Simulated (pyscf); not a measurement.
## Concerted two-bond exchange: `[NH2][NH2]` + `[AlH]` [singlet] -> `[NH]=[AlH]` + `[NH3]`

Gas phase, singlet surface, charge 0. Bonds broken: N1–N2, N1–H4. Bonds formed: N1–Al7, N2–H4. Structures and frequencies: ωB97X-D3(BJ)/def2-SVP in PySCF.

Transition state (Å):

```xyz
8

N     -0.5233    -0.7038    -0.4682
N     -1.9823     0.4154     0.5760
H     -0.4736    -1.5081     0.1568
H     -1.5668    -0.5058    -0.5948
H     -1.7293     0.0847     1.5138
H     -1.4470     1.2838     0.4723
Al     0.6966    -0.3729    -1.8027
H      0.7696     1.2085    -2.1146
```

One imaginary mode, 1109i cm⁻¹; descent along it reached the two sides named, in the forms told below.

| bond | change | reactant side (Å) | saddle | product side |
|---|---|---|---|---|
| N1–N2 | breaks | 1.419 | 2.115 | 2.7 |
| N1–H4 | breaks | 1.022 | 1.070 | 2.123 |
| N1–Al7 | forms | 2.214 | 1.838 | 1.662 |
| N2–H4 | forms | 2.005 | 1.547 | 1.048 |

Electronic energies relative to the separated reactants (kJ/mol):

| level | barrier | reaction energy | reverse barrier |
|---|---|---|---|
| ωB97X-D3(BJ)/def2-TZVP | 133.6 | -117.7 | 251.2 |
| PBE/def2-TZVP | 14.7 | -119.5 | 134.2 |
| r²SCAN/def2-TZVP | 17.0 | -143.0 | 159.9 |
| B3LYP-D3(BJ)/def2-TZVP | 59.0 | -117.6 | 176.6 |
| PBE0-D3(BJ)/def2-TZVP | 75.5 | -106.9 | 182.5 |
| M06-2X/def2-TZVP | 117.2 | -111.3 | 228.5 |
| ωB97M-D3(BJ)/def2-TZVP | 129.9 | -110.4 | 240.3 |
| HF/def2-TZVP | 270.3 | -79.1 | 349.4 |

With ωB97M-D3(BJ)/def2-TZVP energies and thermal terms (ideal gas, 1 atm, RRHO with modes under 100 cm⁻¹ raised to 100, one conformer, R ln 2 for chiral ones without a mode under 150 cm⁻¹), in kJ/mol:

| T (K) | ΔH‡ | ΔG‡ | ΔH | ΔG |
|---|---|---|---|---|
| 298 | 117.3 | 153.6 | -116.5 | -116.5 |
| 600 | 121.2 | 188.9 | -113.3 | -117.8 |
| 900 | 124.6 | 221.9 | -111.7 | -120.5 |
| 1200 | 127.4 | 254.0 | -111.0 | -123.6 |

On the reactant side the descent ends in an adduct with a Al–N contact, 83.5 kJ/mol under the separated species and 217.1 kJ/mol under the saddle at ωB97X-D3(BJ)/def2-TZVP. On the product side the descent ends in an adduct with a Al–N contact (not fully relaxed), 126.8 kJ/mol under the separated species and 378.0 kJ/mol under the saddle at ωB97X-D3(BJ)/def2-TZVP. What is counted as formed (Al–N) is already present as a longer contact in the reactant adduct; forming that adduct is a step of its own. The same reactants have a lower exit, to H₂N–NH–Al [singlet] + H₂ (barrier +24.9 kJ/mol at ωB97M-D3(BJ)/def2-TZVP, against +129.9 kJ/mol here). HN=AlH lies 186.2 kJ/mol over its isomer H₂N–Al [singlet] (electronic energy, ωB97M-D3(BJ)/def2-TZVP). One saddle was located; it need not be the lowest between these sides. A restricted solution here is unstable towards spin polarisation, so biradical character is likely and single-reference numbers are less safe.
